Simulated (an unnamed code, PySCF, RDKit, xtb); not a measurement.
# Si2NH3: a search for the lowest isomer, part 2 of 2

Only the formula Si2NH3 is given. Aim: find the structure of lowest free energy at 298.15 K, then its properties.

xtb, the unnamed code and PySCF; isolated molecules. Earlier steps stand in the parts before.

## 12. Density, orbitals and dipole (PBE0/def2-TZVPD)

input.yaml

```yaml
crystal:
  periodic: [false, false, false]
  atoms:
    - symbol: N
      position_ang: [0.813371, 0.101798, -1.549929]
    - symbol: Si
      position_ang: [0.306854, 1.104218, -0.443720]
    - symbol: Si
      position_ang: [1.371520, -0.995350, -2.761669]
    - symbol: H
      position_ang: [1.914977, -2.238433, -2.137440]
    - symbol: H
      position_ang: [2.453874, -0.371221, -3.579737]
    - symbol: H
      position_ang: [0.256814, -1.381048, -3.677579]
basis:
  gaussian:
    orbitals: def2-TZVPD
hamiltonian:
  xc: {name: PBE0}
output:
  forces: true
  orbitals: {seedname: orbitals}
```

On the command line:

```sh
$ dft run input.yaml --threads 1 --pin off --max-ram 2610MiB --events-out events.jsonl --progress --plain --runs-dir runs
```

What it wrote, cut to the lines that bear on the results:

```text
Warning: RAYON_NUM_THREADS=1 ignored (pool sized by the plan → 1); use --threads N
Functional definition: PBE0
  name "PBE0"
[...]
924 factors; their error is unknown
[...]
mean field -17286.63151199 eV, -635.2719907658 hartree, gradient 5.2e-5 eV, S^2 0.000000; 0 other end points of the search recorded, 0 dependent functions left out
[...]
reference -17286.63154123 eV, -635.2719918407 hartree; 19, 19 occupied and 131, 131 virtual orbitals, 924 factors
Total energy: -17286.63154123 eV, -635.2719918407 hartree
Atom 0 at     0.813371     0.101798    -1.549929 Å, force    -0.087991     0.180138     0.198133 eV/Å
Atom 1 at     0.306854     1.104218    -0.443720 Å, force     0.249649    -0.496154    -0.547264 eV/Å
Atom 2 at     1.371520    -0.995350    -2.761669 Å, force    -0.103838     0.202357     0.223367 eV/Å
Atom 3 at     1.914977    -2.238433    -2.137440 Å, force    -0.043744     0.097771    -0.023540 eV/Å
Atom 4 at     2.453874    -0.371221    -3.579737 Å, force    -0.079087    -0.025288     0.071486 eV/Å
Atom 5 at     0.256814    -1.381048    -3.677579 Å, force     0.065011     0.041177     0.077819 eV/Å
Dipole moment:    -0.108990     0.216206     0.238559 e Å
```

Wall time 12 s (1 thread of AMD EPYC (Zen 3), shared host).

## 13. Frequencies after a tight-binding relaxation (GFN2-xTB)

start.xyz

```xyz
6
c976a
N      0.813371     0.101798    -1.549929
Si     0.306854     1.104218    -0.443720
Si     1.371520    -0.995350    -2.761669
H      1.914977    -2.238433    -2.137440
H      2.453874    -0.371221    -3.579737
H      0.256814    -1.381048    -3.677579
```

On the command line:

```sh
$ xtb start.xyz --gfn 2 --ohess tight
```

What it wrote, cut to the lines that bear on the results:

```text
* xtb version 6.7.1
[...]
          :  # basis functions                  27          :
[...]
          :  # electrons                        16          :
[...]
          :  Hamiltonian                  GFN2-xTB          :
[...]
          :  net charge                          0          :
          :  unpaired electrons                  0          :
[...]
   *** convergence criteria satisfied after 14 iterations ***
[...]
   *** GEOMETRY OPTIMIZATION CONVERGED AFTER 5 ITERATIONS ***
[...]
   *** convergence criteria satisfied after 3 iterations ***
[...]
         ::                     SUMMARY                     ::
         :::::::::::::::::::::::::::::::::::::::::::::::::::::
         :: total energy              -7.907039793648 Eh    ::
         :: gradient norm              0.000097304484 Eh/a0 ::
         :: HOMO-LUMO gap              3.556703180616 eV    ::
         ::.................................................::
         :: SCC energy                -7.992128811381 Eh    ::
         :: -> isotropic ES            0.024324181937 Eh    ::
         :: -> anisotropic ES          0.010578872243 Eh    ::
         :: -> anisotropic XC         -0.003646675564 Eh    ::
         :: -> dispersion             -0.004086376278 Eh    ::
         :: repulsion energy           0.085089017733 Eh    ::
         :: add. restraining           0.000000000000 Eh    ::
         :: total charge              -0.000000000000 e     ::
         :::::::::::::::::::::::::::::::::::::::::::::::::::::
[...]
         8        2.0000           -0.3565442              -9.7021 (HOMO)
         9                         -0.2258369              -6.1453 (LUMO)
[...]
     #   Z          covCN         q      C6AA      α(0)
     1   7 N        1.643    -0.405    31.163     8.232
     2  14 Si       0.843     0.369   225.215    32.613
     3  14 Si       3.590     0.463    99.165    19.135
     4   1 H        0.916    -0.142     7.308     4.228
     5   1 H        0.916    -0.142     7.309     4.229
     6   1 H        0.916    -0.142     7.307     4.228
[...]
          | TOTAL ENERGY               -7.907039793641 Eh   |
          | TOTAL ENTHALPY             -7.872867888038 Eh   |
          | TOTAL FREE ENERGY          -7.905638175359 Eh   |
          | GRADIENT NORM               0.000098487478 Eh/α |
[...]
```

## 14. Electronic excitations (TD-B3LYP/def2-SVPD)

An in-house driver calls PySCF's response routines at TD-B3LYP/def2-SVPD; it has no typed input.

What it wrote:

```text
coarse grid: 6176 points
cycle   1  E = -635.1672967410  dE =  6.419e-02  |g| = 6.807e-01  |ddm| = 3.080e+00
cycle   2  E = -633.8939125783  dE =  1.273e+00  |g| = 2.066e+00  |ddm| = 2.192e+00
cycle   3  E = -635.2814457403  dE = -1.388e+00  |g| = 1.182e-01  |ddm| = 1.774e+00
cycle   4  E = -635.2861813066  dE = -4.736e-03  |g| = 5.930e-02  |ddm| = 3.071e-01
cycle   5  E = -635.2873877437  dE = -1.206e-03  |g| = 7.591e-03  |ddm| = 1.146e-01
cycle   6  E = -635.2874071199  dE = -1.938e-05  |g| = 1.738e-03  |ddm| = 1.297e-02
cycle   7  E = -635.2874080402  dE = -9.203e-07  |g| = 3.914e-04  |ddm| = 2.759e-03
final grid: 50960 points
cycle   8  E = -635.3661109785  dE = -2.827e-06  |g| = 1.042e-03  |ddm| = 1.878e-02
cycle   9  E = -635.3661096055  dE =  1.373e-06  |g| = 2.556e-03  |ddm| = 3.040e-03
cycle  10  E = -635.3661112080  dE = -1.602e-06  |g| = 2.222e-04  |ddm| = 2.022e-03
cycle  11  E = -635.3661112228  dE = -1.483e-08  |g| = 2.738e-05  |ddm| = 3.100e-04
cycle  12  E = -635.3661112230  dE = -2.613e-10  |g| = 7.624e-06  |ddm| = 7.378e-05
converged SCF energy = -635.3661112230

Static polarisability (au): isotropic 65.645, principal 53.683 53.685 89.569

Singlet excitations
state   eV       nm        f      main configurations
  1   4.5195    274.3   0.00000   H->L+1 0.40, H-1->L 0.40, H->L 0.09
  2   4.6938    264.1   0.00085   H-1->L 0.28, H->L+1 0.28, H-1->L+1 0.21
  3   4.6938    264.1   0.00087   H-1->L+1 0.28, H->L 0.28, H->L+1 0.21
  4   6.0678    204.3   0.07550   H-2->L 0.94
  5   6.0679    204.3   0.07552   H-2->L+1 0.94
  6   6.2070    199.7   0.42839   H-1->L+1 0.34, H->L 0.34
  7   6.9539    178.3   0.00000   H-3->L 0.44, H-4->L+1 0.43
  8   6.9576    178.2   0.02016   H->L+2 0.95

Triplet excitations (Tamm-Dancoff, eV): 3.8141 4.0944 4.0944
```

The roots found:

```tsv
excited state	energy (eV)	strength
1	4.519	0.0000
2	4.694	0.0008
3	4.694	0.0009
4	6.068	0.0755
5	6.068	0.0755
6	6.207	0.4284
7	6.954	0.0000
8	6.958	0.0202
```

## 15. NMR shieldings (GIAO PBE0/pcSseg-1)

An in-house driver calls PySCF's response routines at GIAO PBE0/pcSseg-1; it has no typed input.

What it wrote:

```text
coarse grid: 6176 points
cycle   1  E = -635.0860385011  dE =  4.750e-02  |g| = 6.339e-01  |ddm| = 2.274e+00
cycle   2  E = -634.2027965978  dE =  8.832e-01  |g| = 1.812e+00  |ddm| = 1.629e+00
cycle   3  E = -635.1842118758  dE = -9.814e-01  |g| = 1.018e-01  |ddm| = 1.343e+00
cycle   4  E = -635.1873092420  dE = -3.097e-03  |g| = 4.610e-02  |ddm| = 1.750e-01
cycle   5  E = -635.1878947746  dE = -5.855e-04  |g| = 6.095e-03  |ddm| = 5.409e-02
cycle   6  E = -635.1879049784  dE = -1.020e-05  |g| = 1.002e-03  |ddm| = 5.812e-03
cycle   7  E = -635.1879052401  dE = -2.617e-07  |g| = 2.135e-04  |ddm| = 1.280e-03
final grid: 50960 points
cycle   8  E = -635.2026758160  dE = -2.894e-06  |g| = 3.752e-03  |ddm| = 7.871e-03
cycle   9  E = -635.2026609738  dE =  1.484e-05  |g| = 8.657e-03  |ddm| = 7.186e-03
cycle  10  E = -635.2026787354  dE = -1.776e-05  |g| = 6.023e-04  |ddm| = 5.579e-03
cycle  11  E = -635.2026788227  dE = -8.731e-08  |g| = 1.006e-04  |ddm| = 7.072e-04
cycle  12  E = -635.2026788255  dE = -2.776e-09  |g| = 1.470e-05  |ddm| = 1.218e-04
cycle  13  E = -635.2026788255  dE = -4.275e-11  |g| = 2.915e-06  |ddm| = 1.477e-05
converged SCF energy = -635.2026788255

GIAO shielding tensors (ppm)
atom      isotropic    diamagn.    paramagn.     s11        s22        s33       span
  0 N       28.971     325.095    -296.124   -129.654   -129.631    346.199    475.853
  1 Si     272.336     881.689    -609.352     -4.411     -4.406    825.825    830.236
  2 Si     425.422     878.451    -453.029    400.055    400.070    476.142     76.087
  3 H       26.484      28.363      -1.880     23.248     24.968     31.235      7.987
  4 H       26.483      26.665      -0.183     23.247     24.968     31.233      7.986
  5 H       26.486      27.697      -1.212     23.250     24.968     31.238      7.989
```

Isotropic shieldings, averaged over atoms that the bond graph makes equivalent (absolute, not shifts):

```tsv
atoms	shielding (ppm)
N1	29.0
Si2	272.3
Si3	425.4
H4, H5, H6	26.48
```

## 16. The cation at the same geometry (PBE0/def2-TZVPD)

input.yaml

```yaml
crystal:
  periodic: [false, false, false]
  atoms:
    - {symbol: N, position_ang: [0.813371, 0.101798, -1.549929]}
    - {symbol: Si, position_ang: [0.306854, 1.104218, -0.443720]}
    - {symbol: Si, position_ang: [1.371520, -0.995350, -2.761669]}
    - {symbol: H, position_ang: [1.914977, -2.238433, -2.137440]}
    - {symbol: H, position_ang: [2.453874, -0.371221, -3.579737]}
    - {symbol: H, position_ang: [0.256814, -1.381048, -3.677579]}
basis:
  gaussian:
    orbitals: def2-TZVPD
total_charge: 1
magnetization:
  spin_polarized: true
  initial_magnetization: 1
hamiltonian:
  xc: {name: PBE0}
```

On the command line:

```sh
$ dft run input.yaml --threads 1 --pin off --max-ram 2610MiB --events-out events.jsonl --progress --plain --runs-dir runs
```

What it wrote:

```text
Warning: RAYON_NUM_THREADS=1 ignored (pool sized by the plan → 1); use --threads N
[... 2 set-up lines as earlier in the session ...]
  parameter a = 0.25
  parameter kappa = 0.804
  parameter beta = 0.06672455060314922
  exchange = (1 - a)*pbe_x(kappa = kappa, mu = beta*pi^2/3) + a*exact_x
  correlation = pbe_c(beta = beta)
924 factors; their error is unknown
mean field evaluation 1: about -17251.2002 eV, gradient 7.3e1 eV
mean field evaluation 2: about -17098.4774 eV, gradient 1.4e2 eV
mean field evaluation 4: about -17271.2722 eV, gradient 2.3e1 eV
mean field evaluation 8: about -17276.4095 eV, gradient 4.1e0 eV
mean field evaluation 16: about -17276.7089 eV, gradient 1.0e-1 eV
mean field evaluation 32: about -17276.7093 eV, gradient 2.6e-3 eV
mean field evaluation 64: about -17276.7093 eV, gradient 1.4e-2 eV
mean field -17276.70937245 eV, -634.9073588632 hartree, gradient 1.6e-6 eV, S^2 0.759233; 8 other end points of the search recorded, 0 dependent functions left out
reference -17276.70940215 eV, -634.9073599548 hartree; 19, 18 occupied and 131, 132 virtual orbitals, 924 factors
Total energy: -17276.70940215 eV, -634.9073599548 hartree
```

Run time: 3.1 min. Hardware: 1 thread of AMD EPYC (Zen 3), shared host; peak memory 0.47 GiB.

Difference from the parent: 9.92 eV.

## 17. The anion at the same geometry (PBE0/def2-TZVPD)

Edit input.yaml of step 16 so:

```diff
@@ -3,3 +3,3 @@
   atoms:
-    - {symbol: N, position_ang: [0.813371, 0.101798, -1.549929]}
+    - {symbol: "N", position_ang: [0.813371, 0.101798, -1.549929]}
     - {symbol: Si, position_ang: [0.306854, 1.104218, -0.443720]}
@@ -12,3 +12,4 @@
     orbitals: def2-TZVPD
-total_charge: 1
+hamiltonian:
+  xc: pbe0
 magnetization:
@@ -16,3 +17,4 @@
   initial_magnetization: 1
-hamiltonian:
-  xc: {name: PBE0}
+total_charge: -1
+scf:
+  lower_state_search: "off"
```

On the command line:

```sh
$ dft run input.yaml --threads 1 --pin off --max-ram 2610MiB --events-out events.jsonl --progress --plain --runs-dir runs
```

What it wrote, cut to the lines that bear on the results:

```text
Warning: RAYON_NUM_THREADS=1 ignored (pool sized by the plan → 1); use --threads N
[... 2 set-up lines as earlier in the session ...]
[...]
924 factors; their error is unknown
[...]
mean field -17286.64845300 eV, -635.2726133367 hartree, gradient 1.4e-6 eV, S^2 0.756256; 0 other end points of the search recorded, 0 dependent functions left out
reference -17286.64848816 eV, -635.2726146286 hartree; 20, 19 occupied and 130, 131 virtual orbitals, 924 factors
Total energy: -17286.64848816 eV, -635.2726146286 hartree
Checks for a lower state left out: stability, starts, cluster_reference, orbital_swaps, neighbouring_geometries, increment
```

It took 2.1 min on 1 thread of AMD EPYC (Zen 3), shared host; peak memory 0.47 GiB.

Parent less the species with the added electron: 0.02 eV.

## 18. The triplet at the same geometry (PBE0/def2-TZVPD)

input.yaml

```yaml
crystal:
  periodic: [false, false, false]
  atoms:
    - symbol: N
      position_ang: [0.813371, 0.101798, -1.549929]
    - symbol: Si
      position_ang: [0.306854, 1.104218, -0.443720]
    - symbol: Si
      position_ang: [1.371520, -0.995350, -2.761669]
    - symbol: H
      position_ang: [1.914977, -2.238433, -2.137440]
    - symbol: H
      position_ang: [2.453874, -0.371221, -3.579737]
    - symbol: H
      position_ang: [0.256814, -1.381048, -3.677579]
basis:
  gaussian:
    orbitals: def2-TZVPD
total_charge: 0
magnetization:
  spin_polarized: true
  initial_magnetization: 2
hamiltonian:
  xc: {name: PBE0}
```

On the command line:

```sh
$ dft run input.yaml --threads 1 --pin off --max-ram 2610MiB --events-out events.jsonl --progress --plain --runs-dir runs
```

What it wrote, cut to the lines that bear on the results:

```text
Warning: RAYON_NUM_THREADS=1 ignored (pool sized by the plan → 1); use --threads N
[... 7 set-up lines as earlier in the session ...]
924 factors; their error is unknown
mean field evaluation 1: about -17271.2527 eV, gradient 5.1e1 eV
mean field evaluation 2: about -17182.8106 eV, gradient 1.1e2 eV
mean field evaluation 4: about -17282.2822 eV, gradient 5.3e0 eV
mean field evaluation 8: about -17282.4543 eV, gradient 1.2e-1 eV
mean field evaluation 16: about -17282.4545 eV, gradient 7.3e-3 eV
mean field evaluation 32: about -17282.7598 eV, gradient 1.6e-1 eV
mean field evaluation 64: about -17282.1632 eV, gradient 7.9e0 eV
mean field -17282.76000434 eV, -635.1297154842 hartree, gradient 9.7e-6 eV, S^2 2.014596; 6 other end points of the search recorded, 0 dependent functions left out
reference -17282.76003444 eV, -635.1297165902 hartree; 20, 18 occupied and 130, 132 virtual orbitals, 924 factors
Total energy: -17282.76003444 eV, -635.1297165902 hartree
```

It took 2.3 min on 1 thread of AMD EPYC (Zen 3), shared host; peak memory 0.47 GiB.

It lies 3.87 eV above the singlet.

## 19. Stability of the closed-shell solution (PBE0/def2-SVP)

run.py

```python
from pyscf import gto, dft

mol = gto.Mole()
mol.atom = '''
N        0.813371       0.101798      -1.549929
Si       0.306854       1.104218      -0.443720
Si       1.371520      -0.995350      -2.761669
H        1.914977      -2.238433      -2.137440
H        2.453874      -0.371221      -3.579737
H        0.256814      -1.381048      -3.677579
'''
mol.basis = 'def2-svp'
mol.max_memory = 1860
mol.verbose = 3
mol.build()

mf = dft.RKS(mol)
mf.xc = 'pbe0'
mf = mf.density_fit(auxbasis='def2-universal-jkfit')
mf.grids.level = 3
mf.max_cycle = 100
mf.kernel()
if not mf.converged:
    mf = mf.newton().run(mf.mo_coeff, mf.mo_occ)

e_final = mf.e_tot
print('E = %.10f Eh' % e_final)
mo_i, mo_e, stable_i, stable_e = mf.stability(internal=True, external=True, return_status=True)
print('stable: internal', stable_i, 'external', stable_e)
```

On the command line:

```sh
$ OMP_NUM_THREADS=1 python run.py
```

What it wrote:

```text
converged SCF energy = -635.000966036166
E = -635.0009660362 Eh
<class 'pyscf.df.df_jk.DFRKS'> wavefunction is stable in the internal stability analysis
<class 'pyscf.df.df_jk.DFRKS'> wavefunction is stable in the real -> complex stability analysis
<class 'pyscf.df.df_jk.DFRKS'> wavefunction is stable in the RHF/RKS -> UHF/UKS stability analysis
stable: internal True external True
```

## 20. Results

This closing draws on all 2 parts.

| quantity | value |
| --- | --- |
| lowest structure found | [Si]=N[SiH3], singlet, C3v |
| next finalist | [SiH][NH][SiH] ‡, singlet, 36.4 kcal/mol higher in G |
| share at equilibrium, among the finalists | 100.0 % |
| funnel | 27 starts, 20 minima at GFN2-xTB, 8 screening runs, 3 relaxed, 3 ranked |
| harmonic wavenumbers, lowest and highest (B3LYP-D3(BJ)/def2-SVP) | 176 and 2217 cm⁻¹ |
| rotational constants, same geometry | 2.855, 0.09902 cm⁻¹ |
| dipole moment (PBE0/def2-TZVPD) | 1.63 D |
| HOMO energy (PBE0/def2-TZVPD) | -8.00 eV |
| LUMO energy (PBE0/def2-TZVPD) | -1.77 eV |
| HOMO–LUMO gap (PBE0/def2-TZVPD) | 6.23 eV |
| lowest excitation (TD-B3LYP/def2-SVPD) | 4.52 eV (f = 0.000) |
| lowest triplet excitation, same level, Tamm-Dancoff | 3.81 eV |
| vertical ionisation energy | 9.92 eV |
| vertical electron affinity | 0.02 eV |
| vertical triplet less singlet | +3.87 eV |

What this shows: The search ends on `[Si]=N[SiH3]`. The margin of 36.4 kcal/mol over the next finalist is beyond the usual error of the last level; it says nothing of structures that weren't ranked. B3LYP-D3(BJ)/def2-SVP, HF/def2-TZVPP and MP2/def2-TZVPP already put its bonding pattern lowest among the structures in one piece. A large T1 diagnostic among the finalists warns that one reference determinant may not suffice. It concerns: the finalist [SiH]N=[SiH2] (singlet). The search is not exhaustive (a finite list of starts, one conformer a finalist), so a lower isomer can't be ruled out. Patterns outside the rules of the enumeration were met only by chance.

‡ marks the bonded skeleton alone, with all bonds drawn single: no Lewis structure was assigned that passes a check against the bond lengths.
